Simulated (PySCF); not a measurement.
# [HSO2]− (SMILES O=[SH][O-]): MP2/STO-3G

What is the energy change on altering one bond length of [HSO2]− at MP2/STO-3G? Input form: a Python script.

The calculation is run with PySCF 2.14.0.

### Step 1. The system as given

[HSO2]−: 4 atoms, total charge -1, spin state singlet. SMILES: `O=[SH][O-]`. Geometry: relaxed at GFN2-xTB.

Bond lengths: O1–S2 1.485 Å, S2–O3 1.486 Å, S2–H4 1.617 Å. Angles: O1–S2–O3 112.7°, O1–S2–H4 101.0°, O3–S2–H4 101.0°.

### Step 2. The energy at MP2/STO-3G

Input file run.py:

```python
from pyscf import gto, mp

mol = gto.Mole()
mol.atom = [
    ('O', (-1.198220, 0.078790, 0.730410)),
    ('S', (-0.199070, -0.294820, -0.302710)),
    ('O', (1.007500, -0.941190, 0.274450)),
    ('H', (0.389790, 1.157220, -0.702150)),
]
mol.max_memory = 1860
mol.verbose = 4
mol.charge = -1
mol.basis = 'sto-3g'
mol.build()

myscf = mol.RHF()
myscf.conv_tol = 1e-10
myscf.kernel()
if not myscf.converged:
    myscf = myscf.newton().run(myscf.mo_coeff, myscf.mo_occ)

pt = mp.MP2(myscf, frozen=7).run()
e_final = pt.e_tot
print('Final energy', e_final)
```

Run with:

```
$ OMP_NUM_THREADS=1 python run.py
```

The program printed:

```text
PySCF version 2.14.0

[INPUT] num. atoms = 4
[INPUT] num. electrons = 34
[INPUT] charge = -1
[INPUT] spin (= nelec alpha-beta = 2S) = 0
[INPUT] symmetry False subgroup None
[INPUT] Mole.unit = angstrom
[INPUT] Symbol           X                Y                Z      unit          X                Y                Z       unit  Magmom
[INPUT]  1 O     -1.198220000000   0.078790000000   0.730410000000 AA   -2.264307636976   0.148891521354   1.380274858644 Bohr   0.0
[INPUT]  2 S     -0.199070000000  -0.294820000000  -0.302710000000 AA   -0.376187779617  -0.557129056044  -0.572038995167 Bohr   0.0
[INPUT]  3 O      1.007500000000  -0.941190000000   0.274450000000 AA    1.903899070499  -1.778591331179   0.518635334887 Bohr   0.0
[INPUT]  4 H      0.389790000000   1.157220000000  -0.702150000000 AA    0.736596346094   2.186828865869  -1.326871198363 Bohr   0.0

nuclear repulsion = 113.677888632248
number of shells = 12
number of NR pGTOs = 60
number of NR cGTOs = 20
basis = sto-3g
ecp = {}

******** <class 'pyscf.scf.hf.RHF'> ********
method = RHF
initial guess = minao
damping factor = 0
level_shift factor = 0
DIIS = <class 'pyscf.scf.diis.CDIIS'>
diis_start_cycle = 1
diis_space = 8
diis_damp = 0
SCF conv_tol = 1e-10
SCF conv_tol_grad = None
SCF max_cycles = 50
direct_scf = True
direct_scf_tol = 1e-13
Set gradient conv threshold to 1e-05
Initial guess from minao.
init E= -541.59407729242
  HOMO = -0.209257213066225  LUMO = 0.185961210702337  gap/eV = 10.75444
cycle= 1 E= -540.766405296601  delta_E= 0.828  |g|= 0.652  |ddm|=  3.1
  HOMO = 0.219455868903881  LUMO = 0.540851537618777  gap/eV = 8.74562
cycle= 2 E= -540.951095457389  delta_E= -0.185  |g|= 0.234  |ddm|= 1.78
  HOMO = 0.108019730549432  LUMO = 0.606029909525782  gap/eV = 13.55155
cycle= 3 E= -540.975981527069  delta_E= -0.0249  |g|= 0.0508  |ddm|= 0.477
  HOMO = 0.096461520909264  LUMO = 0.618423860536466  gap/eV = 14.20332
cycle= 4 E= -540.978587617333  delta_E= -0.00261  |g|= 0.01  |ddm|= 0.21
  HOMO = 0.0994743553898114  LUMO = 0.614789932464599  gap/eV = 14.02245
cycle= 5 E= -540.978704304116  delta_E= -0.000117  |g|= 0.00318  |ddm|= 0.0428
  HOMO = 0.100257678431736  LUMO = 0.614561292906028  gap/eV = 13.99491
cycle= 6 E= -540.97871395546  delta_E= -9.65e-06  |g|= 0.000396  |ddm|= 0.0125
  HOMO = 0.100294594895032  LUMO = 0.614503360770105  gap/eV = 13.99233
cycle= 7 E= -540.978714108461  delta_E= -1.53e-07  |g|= 0.000135  |ddm|= 0.00149
  HOMO = 0.100310725919327  LUMO = 0.614511253691591  gap/eV = 13.99211
cycle= 8 E= -540.978714126714  delta_E= -1.83e-08  |g|= 5.53e-05  |ddm|= 0.000488
  HOMO = 0.100315994478414  LUMO = 0.614516184726053  gap/eV = 13.99210
cycle= 9 E= -540.978714130009  delta_E= -3.29e-09  |g|= 1.47e-05  |ddm|= 0.000237
  HOMO = 0.100316286433162  LUMO = 0.614516218641989  gap/eV = 13.99209
cycle= 10 E= -540.978714130292  delta_E= -2.83e-10  |g|= 4.45e-06  |ddm|= 7.64e-05
  HOMO = 0.100316735380458  LUMO = 0.614516195581256  gap/eV = 13.99208
cycle= 11 E= -540.978714130325  delta_E= -3.34e-11  |g|= 1.24e-06  |ddm|= 2.62e-05
  HOMO = 0.100316837180769  LUMO = 0.614516202709136  gap/eV = 13.99208
Extra cycle  E= -540.978714130326  delta_E= -1.14e-12  |g|= 7.3e-07  |ddm|= 3.75e-06
converged SCF energy = -540.978714130326

******** <class 'pyscf.mp.mp2.RMP2'> ********
nocc = 10, nmo = 13
frozen orbitals 7
E(RMP2) = -541.081686845661  E_corr = -0.102972715334866
E(SCS-RMP2) = -541.085077946916  E_corr = -0.106363816589274
E_corr(same-spin) = -0.019850125168344
E_corr(oppo-spin) = -0.0831225901665221
Final energy -541.0816868456614
```

Run time: 0.52 s. Hardware: 1 thread of Arm Neoverse V2, shared host; peak memory 0.12 GiB.

### Step 3. The distorted shape, same level

Input file job.py:

```python
from pyscf import gto, mp

mol = gto.M(
    atom='O -1.439531 0.208062 0.614979; S -0.440381 -0.165548 -0.418141; O 1.007500 -0.941190 0.274450; H 0.148479 1.286492 -0.817581',
    basis='sto-3g',
    max_memory=1860,
    charge=-1,
    verbose=4,
    spin=0,
)

mf = mol.RHF()
mf.conv_tol = 1e-10
mf.kernel()
if not mf.converged:
    mf = mf.newton().run(mf.mo_coeff, mf.mo_occ)

pt = mp.MP2(mf, frozen=7).run()
e_final = pt.e_tot
print('E = %.10f Eh' % e_final)
```

Run with:

```
$ OMP_NUM_THREADS=1 python job.py
```

The program printed:

```text
PySCF version 2.14.0

[INPUT] num. atoms = 4
[INPUT] num. electrons = 34
[INPUT] charge = -1
[INPUT] spin (= nelec alpha-beta = 2S) = 0
[INPUT] symmetry False subgroup None
[INPUT] Mole.unit = angstrom
[INPUT] Symbol           X                Y                Z      unit          X                Y                Z       unit  Magmom
[INPUT]  1 O     -1.439531000000   0.208062000000   0.614979000000 AA   -2.720319337821   0.393180196929   1.162141882359 Bohr   0.0
[INPUT]  2 S     -0.440381000000  -0.165548000000  -0.418141000000 AA   -0.832199480462  -0.312840380469  -0.790171971452 Bohr   0.0
[INPUT]  3 O      1.007500000000  -0.941190000000   0.274450000000 AA    1.903899070499  -1.778591331179   0.518635334887 Bohr   0.0
[INPUT]  4 H      0.148479000000   1.286492000000  -0.817581000000 AA    0.280584645249   2.431117541444  -1.545004174648 Bohr   0.0

[... 52 lines left out ...]
converged SCF energy = -541.010587903618
[... 1 line left out ...]
******** <class 'pyscf.mp.mp2.RMP2'> ********
nocc = 10, nmo = 13
frozen orbitals 7
E(RMP2) = -541.104267372456  E_corr = -0.0936794688377827
E(SCS-RMP2) = -541.110986188143  E_corr = -0.100398284525602
E_corr(same-spin) = -0.0138658593227739
E_corr(oppo-spin) = -0.0798136095150087
E = -541.1042673725 Eh
```

Run time: 0.54 s. Hardware: 1 thread of Arm Neoverse V2, shared host; peak memory 0.12 GiB.

### Step 4. What came out

Level: MP2/STO-3G, 7 core orbitals frozen.

| quantity | value |
| --- | --- |
| first shape: total energy | -541.08169 Eh |
| first shape: HOMO energy (Hartree–Fock orbitals) | 2.73 eV |
| first shape: LUMO energy (Hartree–Fock orbitals) | 16.72 eV |
| first shape: HOMO–LUMO gap (to an unbound level, set by the basis) | 13.99 eV |
| first shape: correlation energy (7 core orbitals frozen) | -103.0 mEh |
| distorted shape: total energy | -541.10427 Eh |
| distorted shape: HOMO energy (Hartree–Fock orbitals) | 2.42 eV |
| distorted shape: LUMO energy (Hartree–Fock orbitals) | 16.22 eV |
| distorted shape: HOMO–LUMO gap (to an unbound level, set by the basis) | 13.80 eV |
| distorted shape: correlation energy (7 core orbitals frozen) | -93.7 mEh |
| energy change with the S2–O3 bond stretched from 1.486 to 1.783 Å | -0.614 eV |

What this shows: With the S2–O3 bond stretched from 1.486 to 1.783 Å the energy falls by 0.61 eV (59.3 kJ/mol). The first shape isn't relaxed at this level, so the change isn't measured from a minimum. The minimal basis adds a large error of its own. Mulliken charges (first shape) of the mean-field density run from -0.69 on O1 to +0.68 on S2; they depend strongly on the basis. The HOMO (first shape) lies at positive energy, 2.73 eV: the electron is unbound at this level or held by a compact basis; values depend on the basis. The HOMO (distorted shape) lies at positive energy, 2.42 eV: the electron is unbound at this level or held by a compact basis; values depend on the basis.
